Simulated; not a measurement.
Gas-phase electronic energies from the program, PBE0-D4/def2-TZVP geometries. CCSD(T)/CBS adds triple-zeta CCSD(T) − MP2 to the extrapolated MP2 energy (def2 sets, frozen cores). This one scheme is used for every species. Double bonds are as drawn, so ΔE can hold a change between cis and trans. DFT in def2-TZVPP. HSE06 is defined as in plane-wave codes. Each species was taken in one conformer, which may not be the lowest.

`F/C=N\CF` + H₂O → `O/C=N/CF` + H–F  (formal hydrolysis of a C–F bond)

```
        level  ΔE (kJ/mol)
       PBE-D4        -38.9
     HSE06-D4        -42.5
         BLYP        -32.3
      r2SCAN0        -41.7
      LC-ωPBE        -41.8
  HF/def2-SVP        -42.0
CCSD/def2-SVP        -43.5
HF/def2-TZVPP        -39.3
```

Problem. What does CCSD(T)/CBS give? (Best estimate.)

Solution. The program gave: -43.6 kJ/mol. The listed levels differ from it by 4.7, 1.1, 11.3, 1.9, 1.8, 1.6, 0.1, 4.3 kJ/mol.

Problem. What do rigid-rotor, harmonic-oscillator terms from PBE0-D4/def2-TZVP frequencies (298.15 K, 1 bar) make of the CCSD(T)/CBS value? (Estimate.)

Solution. The program gave: ΔZPE = +2.7 kJ/mol, ΔH = -41.8 kJ/mol, ΔS = -16 J/(mol·K), ΔG = -37.0 kJ/mol.

Largest T1 diagnostic among the species: 0.013.

In def2-TZVPP, CCSD(T) changes the Hartree–Fock value by −3.2 kJ/mol (the triples alone add −0.5 kJ/mol) and MP2 changes it by −7.8 kJ/mol. Leaving LDA and LC-ωPBE aside and taking each functional with its dispersion term where it has one, the values, not all of them listed here, spread over 11.1 kJ/mol, from PBE-QIDH to BLYP-D4. LDA lies −7.2 kJ/mol from PBE without D4. From PBE to PBE0 (25 % exact exchange), in def2-TZVPP and without D4, ΔE moves by −3.9 kJ/mol.

CCSD(T)/CBS has its own doubt, a few kJ/mol and more with outer-core shells, so smaller differences from it don't rank the levels.

Wall times of runs on species here (2 to 9 atoms): BLYP-D4/def2-TZVPP single point (4 runs), 0.15 to 2.3 s each; PBE-D4/def2-TZVPP single point (4 runs), 0.2 to 2.9 s each; CCSD(T)/def2-SVP single point (4 runs), 0.15 to 5.5 s each; LC-wPBE/def2-TZVPP single point (2 runs), 1.8 to 2.8 s each; CCSD(T)/def2-TZVPP single point (4 runs), 0.25 s to 2.3 min each; PBE0-D4/def2-TZVP vibrational analysis (4 runs), 0.8 s to 2.2 min each. They ran on 2 threads of AMD EPYC 9B14 or Arm Neoverse V1 (where recorded). Some hosts were shared, so the times are rough. The program was a development build.
